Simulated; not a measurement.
Chalcopyrite CuGaS2 was calculated with RPBE (PAW).

Run with plane-wave cutoff 520 eV, 10×10×10 k mesh, Fermi–Dirac smearing 0.01 eV, no spin polarisation, scalar-relativistic PAW data made under PBE.

On both sides of the equilibrium volume: at 19.470 Å³/atom the pressure is 1.41 GPa and the direct gap at Γ 0.677 eV; at 20.265 Å³/atom they are -1.25 GPa and 0.495 eV. The fitted bulk modulus is 66.1 GPa.

Q: Work out the volume deformation potential of this gap and its pressure coefficient, in two ways.

A: a_V = dE_g/d ln V = (0.495 − 0.677)/ln(20.265/19.470) = -4.55 eV. Since dP = −B d ln V, dE_g/dP = −a_V/B = 69 meV/GPa. Straight from the pressures: (0.677 − 0.495)/(1.41 − (-1.25)) = 68 meV/GPa. At this level and over this range the gap at Γ widens under pressure.

Spin–orbit coupling is not included.

Note: the bulk modulus comes from volumes at which shape and atoms were relaxed.

The program is a first-principles code.
